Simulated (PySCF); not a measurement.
**Core-level binding energies of `CCCCN`**

Compound: C₄H₁₁N.
SMILES with atom numbers: `[CH3:1][CH2:2][CH2:3][CH2:4][NH2:5]`

Theory: delta-SCF UKS SCAN, pcX-2 on the ionised atom, pcseg-1 elsewhere, spin-free X2C in PySCF 2.14.0. These are vertical core ionisation energies against the vacuum level, from separate self-consistent calculations with and without the core hole.

What binding energy does each computed site have?

| atom(s) | environment | level | binding energy (eV) | above the level's lowest (eV) | count |
| --- | --- | --- | --- | --- | --- |
| C1 | methyl carbon | C 1s | 290.49 | +0.21 | 1 |
| C2 | chain CH2 carbon | C 1s | 290.49 | +0.21 | 1 |
| C3 | chain CH2 carbon | C 1s | 290.28 | 0.00 | 1 |
| C4 | sp3 carbon bound to nitrogen | C 1s | 291.17 | +0.89 | 1 |
| N5 | primary amine nitrogen | N 1s | 404.77 | 0.00 | 1 |

The listed C 1s values span 0.89 eV, from C3 (bonded to 2 C and 2 H) to C4 (bonded to N, C and 2 H). The widest gap between neighbouring values is 0.68 eV, between 290.49 and 291.17 eV. The values 290.49 and 290.49 eV lie too close for their order to be trusted.

Which photon wavelength matches the C 1s of C3 threshold?

λ = hc/E = 12398.42 eV Å / 290.28 eV = 42.712 Å.

Express the binding energy of C 1s of C3 in atomic units and per mole.

290.28 eV = 10.6676 Eh = 28008 kJ/mol.

Isolated species at its GFN2-xTB geometry (one conformer only).

On x86-64 server, one thread, on a shared host, this took 45 s.

Conformer computed: `[CH3:1][CH2:2][CH2:3][CH2:4][NH2:5]`: C1–C2–C3–C4 177°, C2–C3–C4–N5 66°, H–N5–C4–C3 -63°, H–N5–C4–C3 56°.
